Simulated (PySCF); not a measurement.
Geometry:
```json
{"atom": "C1", "x (Å)": "-0.988", "y (Å)": "-0.952", "z (Å)": "-0.055"}
{"atom": "C2", "x (Å)": "-0.213", "y (Å)": "0.299", "z (Å)": "-0.422"}
{"atom": "C3", "x (Å)": "1.288", "y (Å)": "0.090", "z (Å)": "-0.475"}
{"atom": "N4", "x (Å)": "-0.508", "y (Å)": "1.364", "z (Å)": "0.610"}
{"atom": "O5", "x (Å)": "-1.023", "y (Å)": "2.385", "z (Å)": "0.223"}
{"atom": "O6", "x (Å)": "-0.203", "y (Å)": "1.114", "z (Å)": "1.754"}
{"atom": "H7", "x (Å)": "-0.661", "y (Å)": "-1.328", "z (Å)": "0.925"}
{"atom": "H8", "x (Å)": "-2.069", "y (Å)": "-0.755", "z (Å)": "-0.016"}
{"atom": "H9", "x (Å)": "-0.808", "y (Å)": "-1.729", "z (Å)": "-0.811"}
{"atom": "H10", "x (Å)": "-0.585", "y (Å)": "0.737", "z (Å)": "-1.357"}
{"atom": "H11", "x (Å)": "1.527", "y (Å)": "-0.662", "z (Å)": "-1.240"}
{"atom": "H12", "x (Å)": "1.658", "y (Å)": "-0.264", "z (Å)": "0.497"}
{"atom": "H13", "x (Å)": "1.811", "y (Å)": "1.022", "z (Å)": "-0.735"}
```

Geometry: PBE0-D3(BJ)/def2-SVP; GIAO absolute shieldings from PySCF 2.14.0 with density-fitted response routines, gas phase, non-relativistic, averaged over equivalent atoms.

At PBE0/pcSseg-0 (68 basis functions, 4.9 s wall time on 1 thread of an Arm Neoverse V1, shared host):
| atoms | σ (ppm) |
| --- | --- |
| C2 | 107.0 |
| C1/C3 | 168.9 |
| N4 | -182.1 |
| O5/O6 | -423.0 |
| H10 | 28.36 |
| H7/H8/H9/H11/H12/H13 | 31.00 |

Task: What do these become at PBE0/pcSseg-2?

Result: 
```csv
atoms,σ at PBE0/pcSseg-2,change
C2,100.4,-6.6
C1/C3,161.1,-7.8
N4,-174.4,+7.7
O5/O6,-320.7,+102.3
H10,26.73,-1.63
H7/H8/H9/H11/H12/H13,29.85,-1.15
```

The largest change is at O5/O6 (oxygen bonded to N). Cost: 314 basis functions, 41 s wall time on 1 thread of an Arm Neoverse V1, shared host.
